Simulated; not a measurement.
The same path of BH5O (7 atoms, charge 0, multiplicity 1) was run twice with different band settings. Lost on the way: B1–H2, O5–H7. Made: H2–H7.

Method: RKS B3LYP-D4/def2-SVP.

Relaxed end points:

```xyz
7
Properties=species:S:1:pos:R:3
B -0.018 -0.007 0.064
H -0.390 0.496 1.113
H 1.139 0.215 -0.236
H -0.818 0.046 -0.849
O 0.014 -1.673 0.407
H -0.878 -1.947 0.672
H 0.585 -1.818 1.178
```

```xyz
7
Properties=species:S:1:pos:R:3
B -0.009 -0.173 -0.996
H 0.318 -1.353 3.360
H 0.953 0.551 -1.066
H -0.786 -0.313 -1.915
O -0.190 -0.834 0.166
H -0.972 -1.402 0.176
H 0.320 -1.162 2.623
```

Common settings: movable images 9; climbing image yes; spring 5.0 eV/Å²; optimiser quadratic models (default); force threshold 0.03 eV/Å; iteration limit 60; end points relaxed.

| run | start path |
| --- | --- |
| 1 | through a guess of the saddle point |
| 2 | straight line |

Question: What does each run give, and how far can it be trusted?

Answer: Run 1: converged after 21 iterations, highest image 0.961 eV above the first end. Neighbouring images differ by up to 1.2 eV, so the band resolves the path poorly. A vibrational analysis at the climbing image gives one clearly imaginary mode, 1371i cm⁻¹: a first-order saddle point.
Run 2: converged after 23 iterations, highest image 0.961 eV above the first end. Neighbouring images differ by up to 1.2 eV, so the band resolves the path poorly. Another band between the same ends (9 images) ends at a top of the same energy, where a vibrational analysis finds 1 clearly imaginary mode.
The orbitals stay closed-shell, which can raise the energy where a bond breaks towards radicals; this wasn't checked here.

Wall times: B3LYP-D4/def2-SVP relaxation (2 runs, 7 atoms), 3.7 to 14 s each; B3LYP-D4/def2-SVP vibrational analysis, 11 s; B3LYP-D4/def2-SVP path search (2 runs, 7 atoms), 66 to 72 s each. They ran on one thread of AMD EPYC 9R45 (Zen 5). Launch command: `dft run input.yaml --threads 1 --pin off --max-ram 2048MiB --backend cpu --events-out ev --progress --plain --runs-dir out`. This isn't a like-for-like benchmark. The hosts were shared, so the times are rough. The program was a development build.
